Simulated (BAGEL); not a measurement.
# ROHF/def2-SVPD (density fitting with qzvpp-jkfit) run of C3H3O (SMILES C#CC[O])

Aim: the vertical doublet–quartet gap of C3H3O at ROHF/def2-SVPD (density fitting with qzvpp-jkfit), from 2 runs. 

Program for the calculation: BAGEL 1.2.2.

2 further runs of the same task are left out: 1 that didn't finish, 1 set aside as unsound or not needed. Runs told in other sessions of the task aren't counted.

## (1) The system as given

The species is C3H3O (7 atoms), meant as a doublet with charge 0. As SMILES, `C#CC[O]`. The shape is that of a PBE0-D4/def2-TZVP optimisation.

Bond lengths: C1–C2 1.199 Å, C2–C3 1.462 Å, C3–O4 1.355 Å, C1–H5 1.065 Å, C3–H6 1.107 Å, C3–H7 1.107 Å. Angles: C1–C2–C3 179.6°, C2–C3–O4 116.9°, C2–C1–H5 179.6°, C2–C3–H6 110.2°, C2–C3–H7 110.2°, O4–C3–H6 107.9°, O4–C3–H7 107.9°, H6–C3–H7 102.7°.

## (2) The energy at ROHF/def2-SVPD (density fitting with qzvpp-jkfit)

input.json reads:

```json
{ "bagel": [

{
  "title": "molecule",
  "basis": "def2-svpd.json",
  "df_basis": "qzvpp-jkfit",
  "angstrom": "true",
  "geometry": [
    { "atom": "C", "xyz": [   -1.216500,    0.839700,   -0.897800 ] },
    { "atom": "C", "xyz": [   -0.369700,    0.254000,   -0.282500 ] },
    { "atom": "C", "xyz": [    0.669200,   -0.451500,    0.465800 ] },
    { "atom": "O", "xyz": [    0.347800,   -1.672600,    0.957200 ] },
    { "atom": "H", "xyz": [   -1.973300,    1.353300,   -1.442700 ] },
    { "atom": "H", "xyz": [    1.579200,   -0.562800,   -0.154400 ] },
    { "atom": "H", "xyz": [    1.024400,    0.172000,    1.308600 ] }
  ]
},
{ "title": "rohf", "nopen": 1 },
{ "title": "print", "file": "orbitals.molden", "orbitals": "true" }

]}
```

The basis set def2-SVPD is read from a file made from the Basis Set Exchange's data (not shown).

Started as:

```console
$ BAGEL_NUM_THREADS=1 BAGEL input.json > input.out
```

Log:

```text
* using 1 threads per process

  ===============================================================
  ===============================================================

  *** Geometry ***

  { "atom" : "C", "xyz" : [     -2.298852,      1.586803,     -1.696596 ] },
  { "atom" : "C", "xyz" : [     -0.698632,      0.479990,     -0.533848 ] },
  { "atom" : "C", "xyz" : [      1.264605,     -0.853211,      0.880234 ] },
  { "atom" : "O", "xyz" : [      0.657247,     -3.160756,      1.808846 ] },
  { "atom" : "H", "xyz" : [     -3.728997,      2.557366,     -2.726308 ] },
  { "atom" : "H", "xyz" : [      2.984255,     -1.063538,     -0.291774 ] },
  { "atom" : "H", "xyz" : [      1.935835,      0.325033,      2.472896 ] },

  Number of auxiliary basis functions:      356

  Since a DF basis is specified, we compute 2- and 3-index integrals:
    o Being stored without compression. Storage requirement is 0.033 GB

  Number of basis functions:      107
  Number of electrons      :       29

    * METHOD: MOLECULE                             0.13

  *** Open-shell HF ***

  === Nuclear Repulsion ===
    94.3577495696

      * DIIS with orbital gradients will be used.

  === ROHF iteration (def2-svpd.json) ===
      0       -189.55854590          0.03891622           0.07
      1       -189.60317429          0.04673741           0.08
      2       -189.63157707          0.03880772           0.08
      3       -189.91063186          0.00786101           0.08
      4       -189.93542295          0.00364674           0.08
      5       -189.94397148          0.00141688           0.08
      6       -189.94563363          0.00063715           0.08
      7       -189.94603228          0.00027302           0.08
      8       -189.94604374          0.00008781           0.08
      9       -189.94606623          0.00004383           0.08
     10       -189.94607244          0.00002149           0.08
     11       -189.94607312          0.00000817           0.08
     12       -189.94607239          0.00000327           0.08
     13       -189.94607271          0.00000112           0.08
     14       -189.94607261          0.00000035           0.08
     15       -189.94607268          0.00000017           0.08
     16       -189.94607269          0.00000007           0.08
     17       -189.94607270          0.00000003           0.08
     18       -189.94607271          0.00000002           0.09
     19       -189.94607271          0.00000001           0.08
     20       -189.94607271          0.00000001           0.08
    * SCF iteration converged.

    * S^2 (ROHF) is 0.7500

    * Permanent dipole moment:
           (   -0.276794,    -0.615700,     0.204242) a.u.

    * METHOD: ROHF                                 1.78

    * METHOD: PRINT                                0.02

  ===============================================================
```

Run time: 2.1 s. Hardware: 1 thread of Arm Neoverse V2, shared host.

## (3) The quartet, same level

job.json reads:

```json
{ "bagel": [

{
  "title": "molecule",
  "basis": "def2-svpd.json",
  "df_basis": "qzvpp-jkfit",
  "angstrom": true,
  "geometry": [
    { "atom": "C", "xyz": [      -1.216500,       0.839700,      -0.897800 ] },
    { "atom": "C", "xyz": [      -0.369700,       0.254000,      -0.282500 ] },
    { "atom": "C", "xyz": [       0.669200,      -0.451500,       0.465800 ] },
    { "atom": "O", "xyz": [       0.347800,      -1.672600,       0.957200 ] },
    { "atom": "H", "xyz": [      -1.973300,       1.353300,      -1.442700 ] },
    { "atom": "H", "xyz": [       1.579200,      -0.562800,      -0.154400 ] },
    { "atom": "H", "xyz": [       1.024400,       0.172000,       1.308600 ] }
  ]
},

{ "title": "rohf", "nopen": 3 },

{ "title": "print", "file": "orbitals.molden", "orbitals": true }

]}
```

The basis set def2-SVPD is read from a file made from the Basis Set Exchange's data (not shown).

Started as:

```console
$ BAGEL_NUM_THREADS=1 BAGEL job.json > job.out
```

Log:

```text
* using 1 threads per process

  ===============================================================
  ===============================================================

  *** Geometry ***

  { "atom" : "C", "xyz" : [     -2.298852,      1.586803,     -1.696596 ] },
  { "atom" : "C", "xyz" : [     -0.698632,      0.479990,     -0.533848 ] },
  { "atom" : "C", "xyz" : [      1.264605,     -0.853211,      0.880234 ] },
  { "atom" : "O", "xyz" : [      0.657247,     -3.160756,      1.808846 ] },
  { "atom" : "H", "xyz" : [     -3.728997,      2.557366,     -2.726308 ] },
  { "atom" : "H", "xyz" : [      2.984255,     -1.063538,     -0.291774 ] },
  { "atom" : "H", "xyz" : [      1.935835,      0.325033,      2.472896 ] },

  Number of auxiliary basis functions:      356

  Since a DF basis is specified, we compute 2- and 3-index integrals:
    o Being stored without compression. Storage requirement is 0.033 GB

  Number of basis functions:      107
  Number of electrons      :       29

    * METHOD: MOLECULE                             0.12

  *** Open-shell HF ***

  === Nuclear Repulsion ===
    94.3577495696

      * DIIS with orbital gradients will be used.

  === ROHF iteration (def2-svpd.json) ===
      0       -189.30526389          0.03928717           0.08
      1       -188.91533043          0.06904339           0.07
      2       -188.19343744          0.08529177           0.08
      3       -189.61876890          0.01827751           0.08
      4       -189.69435126          0.00744609           0.08
      5       -189.73117707          0.00453976           0.08
      6       -189.75569739          0.00196168           0.07
      7       -189.75932638          0.00100124           0.08
      8       -189.75997610          0.00051773           0.08
      9       -189.76017652          0.00027058           0.08
     10       -189.76019597          0.00014210           0.08
     11       -189.76022126          0.00005707           0.08
     12       -189.76022450          0.00003043           0.08
     13       -189.76022570          0.00001642           0.08
     14       -189.76022624          0.00000794           0.08
     15       -189.76022570          0.00000405           0.08
     16       -189.76022569          0.00000172           0.08
     17       -189.76022554          0.00000085           0.08
     18       -189.76022556          0.00000049           0.08
     19       -189.76022557          0.00000026           0.08
     20       -189.76022559          0.00000015           0.08
     21       -189.76022559          0.00000008           0.08
     22       -189.76022560          0.00000005           0.08
     23       -189.76022560          0.00000003           0.08
     24       -189.76022560          0.00000001           0.07
     25       -189.76022559          0.00000001           0.08
    * SCF iteration converged.

    * S^2 (ROHF) is 3.7500

    * Permanent dipole moment:
           (   -0.248224,    -0.655986,     0.235313) a.u.

    * METHOD: ROHF                                 2.13

    * METHOD: PRINT                                0.02

  ===============================================================
```

It took 2.4 s on 1 thread of Arm Neoverse V2, shared host.

## (4) Summary of results

At ROHF/def2-SVPD (density fitting with qzvpp-jkfit):

```
                                        quantity          value
                           doublet: total energy  -189.94607 Eh
                          doublet: dipole moment         1.79 D
                                   doublet: ⟨S²⟩          0.750
                           quartet: total energy  -189.76023 Eh
                          quartet: dipole moment         1.88 D
                                   quartet: ⟨S²⟩          3.750
vertical energy of the quartet above the doublet       5.057 eV
```

At this shape the quartet lies 5.06 eV (488 kJ/mol) above the doublet.
